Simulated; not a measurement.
Job for the program: U-B3LYP/cc-pVTZ on C2H2 (SMILES C#C), a point of a bond scan (R = 2.125 Å).

Input:
```yaml
crystal:
  periodic: [false, false, false]
  atoms:
    - {symbol: C, position_ang: [-0.00000000, -0.00000000, -0.59839536]}
    - {symbol: C, position_ang: [0.00000000, 0.00000000, 0.59839536]}
    - {symbol: H, position_ang: [0.00000000, 0.00000000, -2.72373472]}
    - {symbol: H, position_ang: [0.00000000, 0.00000000, 1.66106504]}
basis:
  gaussian:
    orbitals: cc-pVTZ
hamiltonian:
  xc: {name: B3LYP}
magnetization: {spin_polarized: true, initial_magnetization: 0}
```

It printed:

```
WARN dft: RAYON_NUM_THREADS=2 ignored (pool sized by the plan → 2); use --threads N
Functional definition: B3LYP
integrals: 0.01 GiB planned
448 factors; their error is unknown
mean field: 0.21 GiB planned
mean field evaluation 1: about -2090.6678 eV, gradient 3.8e1 eV
mean field evaluation 2: about -2061.0892 eV, gradient 6.4e1 eV
mean field evaluation 4: about -2099.1961 eV, gradient 1.4e1 eV
mean field evaluation 8: about -2100.1303 eV, gradient 6.1e-3 eV
mean field evaluation 16: about -2100.1285 eV, gradient 2.0e-6 eV
mean field evaluation 32: about -2100.2173 eV, gradient 1.6e-5 eV
mean field -2100.21728338 eV, -77.1815615859 hartree, gradient 1.6e-5 eV, S^2 0.312154; 2 other end points of the search recorded, 0 dependent functions left out
reference -2100.21748052 eV, -77.1815688305 hartree; 7, 7 occupied and 81, 81 virtual orbitals, 448 factors
Total energy: -2100.21748052 eV, -77.1815688305 hartree
```

Self-consistency was reached. Its determinant has ⟨S²⟩ = 0.31, a mixture of spin states.

Cost: around 2.9 core-seconds (rough).
